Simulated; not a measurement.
# Trigonal tellurium under PBE: testing the Gaussian smearing

How small must the Gaussian smearing width be for energy and pressure to settle? The geometry was relaxed under PBE beforehand and stays fixed; 7 values are run, from 0.01 to 1.0 eV. Wanted are the values from which on the energy stays within 10 and 1 meV/atom, and the pressure within 0.5 GPa, of the narrowest run. Within the series other settings stay, but some runs also write fields, which adds to their time. Spin polarisation is left out.

Program: an electronic-structure code. Level of theory: DFT PBE, plane waves with PAW, scalar-relativistic. These are calculated values, not measurements.

1 further run of the same task is left out (set aside as unsound or not needed).

### Step 1. The structure to begin with

The structure is trigonal, space group P3_121 (No. 152). Conventional cell: a = 4.530 Å, b = 4.530 Å, c = 5.937 Å, α = 90.00°, β = 90.00°, γ = 120.00°. Around Te (site symmetry 2) lie 2 Te at 2.89 Å.

As a file:

```xyz
3
Lattice="4.5303 0.0000 0.0000 -2.2651 3.9233 0.0000 0.0000 0.0000 5.9374" Properties=species:S:1:pos:R:3 pbc="T T T"
Te   -1.0492    3.9233    1.9791
Te   -0.6080    1.0530    3.9583
Te    1.6572    2.8703    0.0000
```

### Step 2. Run at 0.01 eV

The run at 0.01 eV.

The input, input.yaml:

```yaml
crystal:
  lattice:
    - [4.5302708278, 0.0, 0.0]
    - [-2.2651354139, 3.9233296229, 0.0]
    - [0.0, 0.0, 5.937427725]
  atoms:
    - { symbol: Te, position: [0.2684005468, 1.0, 0.3333333333] }
    - { symbol: Te, position: [0.0, 0.2684005468, 0.6666666667] }
    - { symbol: Te, position: [0.7315994532, 0.7315994532, 0.0] }
hamiltonian:
  xc: pbe
  pseudopotentials:
    kind: paw
    paw:
      Te: "pseudopotentials/Te.paw"
basis:
  ecutwfc: 420
  fft_grid_basis: typed
kpoints:
  mp_grid: { grid: [8, 8, 6], shift: [0, 0, 0] }
magnetization:
  spin_polarized: false
scf:
  occupations: { method: gaussian, width: 0.01 }
  lower_state_search: "off"
output:
  stress: true
```

Command:

```sh
> dft run input.yaml --threads 1 --pin off --max-ram 3584MiB --backend cpu --events-out ev --progress --plain --runs-dir out
```

Standard output, shortened:

```text
[...]
Pseudopotentials: kind: paw
Pseudopotential: Te, paw, valence charge 16, recommended cutoff 420 eV (normal), <dir>
Functional definition: PBE
[...]
Crystal: 3 atoms, lattice volume = 105.530 Å³
Basis set: ecut = 420 eV, 2077 PW (Γ)
Bands: 28, of which v1, the nominal top of the filled ones, is band 24 counted from 1 (23 counted from 0)
Symmetry: 6 space group operations
Space group: P3121 (ITA 152), of the structure as read, at distance tolerance 4.7e-5 Å
k-points: 50 of 384 (time reversal used)
[...]
SCF iter   1: F=—  HF=-20939.875888 eV  |F-HF|=—  |Δ(HF+E_count)|=         —  Δρ=1.17e-3  dr2=8.86e-4  ethr=1.77e-3  ⟨swp⟩=7.9  Hψ=6434  notcnv=0
[...]
SCF iter   7: F=-20939.874639 eV  HF=-20939.874639 eV  |F-HF|=3.02e-10  |Δ(HF+E_count)|=   9.95e-8  Δρ=2.20e-6  dr2=5.04e-9  ethr=2.08e-10  ⟨swp⟩=5.5  Hψ=4856  notcnv=0
[...]
SCF converged after 7 iterations
Free energy (F): -20939.874639 eV
[...]
E sigma→0 (E₀):  -20939.874639 eV
Fermi energy:    8.445018 eV
[...]
--- Stress (GPa, compression-positive) ---
       -0.063307       0.000000       0.000000
        0.000000      -0.063307       0.000000
        0.000000       0.000000       0.053662
  P = ⅓ Tr σ = -0.0243 GPa (-0.243 kbar)
```

Run time: 13 s. Hardware: 1 thread of Intel Xeon Platinum 8259CL at 2.50GHz (Skylake/Cascade Lake), shared host; peak memory 0.56 GiB.

### Step 3. Run at 0.03 eV

The run at 0.03 eV.

input.yaml, as its differences from that of step 2:

```diff
@@ -23,3 +23,3 @@
 scf:
-  occupations: { method: gaussian, width: 0.01 }
+  occupations: { method: gaussian, width: 0.03 }
   lower_state_search: "off"
```

Command:

```sh
> dft run input.yaml --threads 1 --pin off --max-ram 3584MiB --backend cpu --events-out ev --progress --plain --runs-dir out
```

Standard output, shortened:

```text
[...]
[... 3 set-up lines as earlier in the session ...]
[...]
Crystal: 3 atoms, lattice volume = 105.530 Å³
Basis set: ecut = 420 eV, 2077 PW (Γ)
Bands: 28, of which v1, the nominal top of the filled ones, is band 24 counted from 1 (23 counted from 0)
[... 2 set-up lines as earlier in the session ...]
k-points: 50 of 384 (time reversal used)
[...]
SCF iter   1: F=—  HF=-20939.875887 eV  |F-HF|=—  |Δ(HF+E_count)|=         —  Δρ=1.17e-3  dr2=8.86e-4  ethr=1.77e-3  ⟨swp⟩=7.6  Hψ=6353  notcnv=0
[...]
SCF iter   7: F=-20939.874639 eV  HF=-20939.874639 eV  |F-HF|=2.69e-10  |Δ(HF+E_count)|=   9.95e-8  Δρ=2.21e-6  dr2=5.08e-9  ethr=2.08e-10  ⟨swp⟩=5.5  Hψ=4857  notcnv=0
[...]
SCF converged after 7 iterations
Free energy (F): -20939.874639 eV
[...]
E sigma→0 (E₀):  -20939.874639 eV
Fermi energy:    8.445956 eV
[...]
--- Stress (GPa, compression-positive) ---
       -0.063307       0.000000       0.000000
        0.000000      -0.063307       0.000000
        0.000000       0.000000       0.053662
  P = ⅓ Tr σ = -0.0243 GPa (-0.243 kbar)
```

Wall time 15 s (1 thread of Intel Xeon Platinum 8259CL at 2.50GHz (Skylake/Cascade Lake), shared host); peak memory 0.57 GiB.

### Step 4. Run at 0.1 eV

The run at 0.1 eV.

input.yaml, as its differences from that of step 3:

```diff
@@ -23,3 +23,3 @@
 scf:
-  occupations: { method: gaussian, width: 0.03 }
+  occupations: { method: gaussian, width: 0.1 }
   lower_state_search: "off"
@@ -27 +27,5 @@
   stress: true
+  write_density: true
+  write_potential: true
+  elf: true
+  volumetric_format: npy
```

Command:

```sh
> dft run input.yaml --threads 1 --pin off --max-ram 3584MiB --backend cpu --events-out ev --progress --plain --runs-dir out
```

Standard output, shortened:

```text
[...]
[... 3 set-up lines as earlier in the session ...]
[...]
Crystal: 3 atoms, lattice volume = 105.530 Å³
Basis set: ecut = 420 eV, 2077 PW (Γ)
Bands: 29, of which v1, the nominal top of the filled ones, is band 24 counted from 1 (23 counted from 0)
[... 2 set-up lines as earlier in the session ...]
k-points: 50 of 384 (time reversal used)
[...]
SCF iter   1: F=—  HF=-20939.875675 eV  |F-HF|=—  |Δ(HF+E_count)|=         —  Δρ=1.19e-3  dr2=9.42e-4  ethr=1.77e-3  ⟨swp⟩=7.5  Hψ=6575  notcnv=0
[...]
SCF iter   6: F=-20939.874640 eV  HF=-20939.874640 eV  |F-HF|=3.39e-9  |Δ(HF+E_count)|=   3.00e-8  Δρ=6.50e-6  dr2=5.82e-8  ethr=2.08e-10  ⟨swp⟩=11.6  Hψ=11133  notcnv=0
[...]
SCF converged after 6 iterations
Free energy (F): -20939.874640 eV
[...]
E sigma→0 (E₀):  -20939.874637 eV
Entropy (-TS):   -0.000005 eV (-0.002 meV/atom)
Fermi energy:    8.455050 eV
[...]
--- Stress (GPa, compression-positive) ---
       -0.063283       0.000000       0.000000
        0.000000      -0.063283       0.000000
        0.000000       0.000000       0.053590
  P = ⅓ Tr σ = -0.0243 GPa (-0.243 kbar)
--- Band table (eV; the first three rows and the last of 50) ---
[...]
```

Run time: 22 s. Hardware: 1 thread of Intel Xeon Platinum 8259CL at 2.50GHz (Skylake/Cascade Lake), shared host; peak memory 0.58 GiB.

### Step 5. Run at 0.2 eV

The run at 0.2 eV.

input.yaml, as its differences from that of step 4:

```diff
@@ -23,3 +23,3 @@
 scf:
-  occupations: { method: gaussian, width: 0.1 }
+  occupations: { method: gaussian, width: 0.2 }
   lower_state_search: "off"
@@ -27,5 +27 @@
   stress: true
-  write_density: true
-  write_potential: true
-  elf: true
-  volumetric_format: npy
```

Command:

```sh
> dft run input.yaml --threads 1 --pin off --max-ram 3584MiB --backend cpu --events-out ev --progress --plain --runs-dir out
```

Standard output, shortened:

```text
[...]
[... 3 set-up lines as earlier in the session ...]
[...]
Crystal: 3 atoms, lattice volume = 105.530 Å³
Basis set: ecut = 420 eV, 2077 PW (Γ)
Bands: 28, of which v1, the nominal top of the filled ones, is band 24 counted from 1 (23 counted from 0)
[... 2 set-up lines as earlier in the session ...]
k-points: 50 of 384 (time reversal used)
[...]
SCF iter   1: F=—  HF=-20939.876055 eV  |F-HF|=—  |Δ(HF+E_count)|=         —  Δρ=1.16e-3  dr2=8.63e-4  ethr=1.77e-3  ⟨swp⟩=6.5  Hψ=5995  notcnv=0
[...]
SCF iter   7: F=-20939.874821 eV  HF=-20939.874821 eV  |F-HF|=1.72e-9  |Δ(HF+E_count)|=   5.55e-8  Δρ=1.51e-6  dr2=2.74e-9  ethr=2.08e-10  ⟨swp⟩=5.1  Hψ=4828  notcnv=0
[...]
SCF converged after 7 iterations
Free energy (F): -20939.874821 eV
[...]
E sigma→0 (E₀):  -20939.874258 eV
Entropy (-TS):   -0.001125 eV (-0.375 meV/atom)
Fermi energy:    8.445658 eV
[...]
--- Stress (GPa, compression-positive) ---
       -0.061289       0.000000       0.000000
        0.000000      -0.061289       0.000000
        0.000000       0.000000       0.046165
  P = ⅓ Tr σ = -0.0255 GPa (-0.255 kbar)
```

It took 17 s on 1 thread of Intel Xeon Platinum 8259CL at 2.50GHz (Skylake/Cascade Lake), shared host; peak memory 0.56 GiB.

### Step 6. Run at 0.3 eV

The run at 0.3 eV.

input.yaml, as its differences from that of step 5:

```diff
@@ -23,3 +23,3 @@
 scf:
-  occupations: { method: gaussian, width: 0.2 }
+  occupations: { method: gaussian, width: 0.3 }
   lower_state_search: "off"
@@ -27 +27,5 @@
   stress: true
+  write_density: true
+  write_potential: true
+  elf: true
+  volumetric_format: npy
```

Command:

```sh
> dft run input.yaml --threads 1 --pin off --max-ram 3584MiB --backend cpu --events-out ev --progress --plain --runs-dir out
```

Standard output, shortened:

```text
[...]
[... 3 set-up lines as earlier in the session ...]
[...]
Crystal: 3 atoms, lattice volume = 105.530 Å³
Basis set: ecut = 420 eV, 2077 PW (Γ)
Bands: 29, of which v1, the nominal top of the filled ones, is band 24 counted from 1 (23 counted from 0)
[... 2 set-up lines as earlier in the session ...]
k-points: 50 of 384 (time reversal used)
[...]
SCF iter   1: F=—  HF=-20939.877382 eV  |F-HF|=—  |Δ(HF+E_count)|=         —  Δρ=1.13e-3  dr2=8.20e-4  ethr=1.77e-3  ⟨swp⟩=6.7  Hψ=6302  notcnv=0
[...]
SCF iter   6: F=-20939.876345 eV  HF=-20939.876345 eV  |F-HF|=1.22e-8  |Δ(HF+E_count)|=   8.08e-8  Δρ=6.77e-6  dr2=6.26e-8  ethr=2.08e-10  ⟨swp⟩=8.7  Hψ=10665  notcnv=0
[...]
SCF converged after 6 iterations
Free energy (F): -20939.876345 eV
[...]
E sigma→0 (E₀):  -20939.872034 eV
Entropy (-TS):   -0.008622 eV (-2.874 meV/atom)
Fermi energy:    8.415988 eV
[...]
--- Stress (GPa, compression-positive) ---
       -0.051436       0.000000       0.000000
        0.000000      -0.051436       0.000000
        0.000000       0.000000       0.028717
  P = ⅓ Tr σ = -0.0247 GPa (-0.247 kbar)
--- Band table (eV; the first three rows and the last of 50) ---
[...]
```

Run time: 16 s. Hardware: 1 thread of Intel Xeon Platinum 8259CL at 2.50GHz (Skylake/Cascade Lake), shared host; peak memory 0.58 GiB.

### Step 7. Run at 0.6 eV

The run at 0.6 eV.

input.yaml, as its differences from that of step 6:

```diff
@@ -23,3 +23,3 @@
 scf:
-  occupations: { method: gaussian, width: 0.3 }
+  occupations: { method: gaussian, width: 0.6 }
   lower_state_search: "off"
@@ -27,5 +27 @@
   stress: true
-  write_density: true
-  write_potential: true
-  elf: true
-  volumetric_format: npy
```

Command:

```sh
> dft run input.yaml --threads 1 --pin off --max-ram 3584MiB --backend cpu --events-out ev --progress --plain --runs-dir out
```

Standard output, shortened:

```text
band count auto-derived: 29 (N_el = 48.0; filled up to band 24; 28 by the electrons, moments and atoms)
[...]
[... 3 set-up lines as earlier in the session ...]
[...]
Crystal: 3 atoms, lattice volume = 105.530 Å³
Basis set: ecut = 420 eV, 2077 PW (Γ)
Bands: 29, of which v1, the nominal top of the filled ones, is band 24 counted from 1 (23 counted from 0)
[... 2 set-up lines as earlier in the session ...]
k-points: 50 of 384 (time reversal used)
[...]
SCF iter   1: F=—  HF=-20939.913026 eV  |F-HF|=—  |Δ(HF+E_count)|=         —  Δρ=8.69e-4  dr2=4.27e-4  ethr=1.77e-3  ⟨swp⟩=6.4  Hψ=5991  notcnv=0
[...]
SCF iter   6: F=-20939.911854 eV  HF=-20939.911854 eV  |F-HF|=3.17e-8  |Δ(HF+E_count)|=   3.21e-7  Δρ=6.35e-6  dr2=3.07e-8  ethr=2.08e-10  ⟨swp⟩=3.4  Hψ=6034  notcnv=0
[...]
SCF converged after 6 iterations
Free energy (F): -20939.911854 eV
[...]
E sigma→0 (E₀):  -20939.839938 eV
Entropy (-TS):   -0.143832 eV (-47.944 meV/atom)
Fermi energy:    8.357681 eV
[...]
--- Stress (GPa, compression-positive) ---
        0.072355       0.000000       0.000000
       -0.000000       0.072355       0.000000
        0.000000       0.000000       0.101354
  P = ⅓ Tr σ = 0.0820 GPa (0.820 kbar)
```

It took 16 s on 1 thread of Intel Xeon Platinum 8259CL at 2.50GHz (Skylake/Cascade Lake), shared host; peak memory 0.56 GiB.

### Step 8. Run at 1.0 eV

The run at 1.0 eV.

input.yaml, as its differences from that of step 7:

```diff
@@ -23,3 +23,3 @@
 scf:
-  occupations: { method: gaussian, width: 0.6 }
+  occupations: { method: gaussian, width: 1.0 }
   lower_state_search: "off"
@@ -27 +27,5 @@
   stress: true
+  write_density: true
+  write_potential: true
+  elf: true
+  volumetric_format: npy
```

Command:

```sh
> dft run input.yaml --threads 1 --pin off --max-ram 3584MiB --backend cpu --events-out ev --progress --plain --runs-dir out
```

Standard output, shortened:

```text
band count auto-derived: 33 (N_el = 48.0; filled up to band 24; 29 by the electrons, moments and atoms)
[...]
[... 3 set-up lines as earlier in the session ...]
[...]
Crystal: 3 atoms, lattice volume = 105.530 Å³
Basis set: ecut = 420 eV, 2077 PW (Γ)
Bands: 33, of which v1, the nominal top of the filled ones, is band 24 counted from 1 (23 counted from 0)
[... 2 set-up lines as earlier in the session ...]
k-points: 50 of 384 (time reversal used)
[...]
SCF iter   1: F=—  HF=-20940.100295 eV  |F-HF|=—  |Δ(HF+E_count)|=         —  Δρ=1.89e-3  dr2=2.92e-3  ethr=1.77e-3  ⟨swp⟩=8.3  Hψ=7678  notcnv=0
[...]
SCF iter   6: F=-20940.099247 eV  HF=-20940.099247 eV  |F-HF|=6.78e-9  |Δ(HF+E_count)|=   5.79e-8  Δρ=2.45e-6  dr2=4.58e-9  ethr=2.08e-10  ⟨swp⟩=11.8  Hψ=12858  notcnv=0
[...]
SCF converged after 6 iterations
Free energy (F): -20940.099247 eV
[...]
E sigma→0 (E₀):  -20939.740404 eV
Entropy (-TS):   -0.717686 eV (-239.229 meV/atom)
Fermi energy:    8.326803 eV
[...]
--- Stress (GPa, compression-positive) ---
        0.522744       0.000000       0.000000
        0.000000       0.522744       0.000000
        0.000000       0.000000       0.902546
  P = ⅓ Tr σ = 0.6493 GPa (6.493 kbar)
--- Band table (eV; the first three rows and the last of 50) ---
[...]
```

Wall time 20 s (1 thread of Intel Xeon Platinum 8259CL at 2.50GHz (Skylake/Cascade Lake), shared host); peak memory 0.59 GiB.

### Step 9. All values side by side

Energies count from the run at 0.01 eV.

```tsv
smearing (eV)	F (meV/atom)	E(σ → 0) (meV/atom)	P (GPa)	SCF cycles	CPU time
0.01	0.00	0.00	-0.02	7	13 s
0.03	0.00	0.00	-0.02	7	15 s
0.1	0.00	0.00	-0.02	6	22 s
0.2	-0.06	0.13	-0.03	7	17 s
0.3	-0.57	0.87	-0.02	6	16 s
0.6	-12.40	11.57	0.08	6	16 s
1.0	-74.87	44.75	0.65	6	20 s
```

### Step 10. Results

| quantity | value |
| --- | --- |
| E(σ → 0) stays within 10 meV/atom of 0.01 eV | up to 0.3 eV |
| E(σ → 0) stays within 1 meV/atom | up to 0.3 eV |
| pressure stays within 0.5 GPa | up to 0.6 eV |
| pressure at 0.01 eV | -0.02 GPa |

In words: The far end, 1.0 eV, lies +44.7 meV/atom and +0.7 GPa from the yardstick. Over the range F shifts by -74.9 meV/atom, while E(σ → 0) shifts by +44.7. While the width stays far under the gap, it changes nothing. The cell taken over is 4 % larger than the measured one (33.92 Å³/atom, COD).
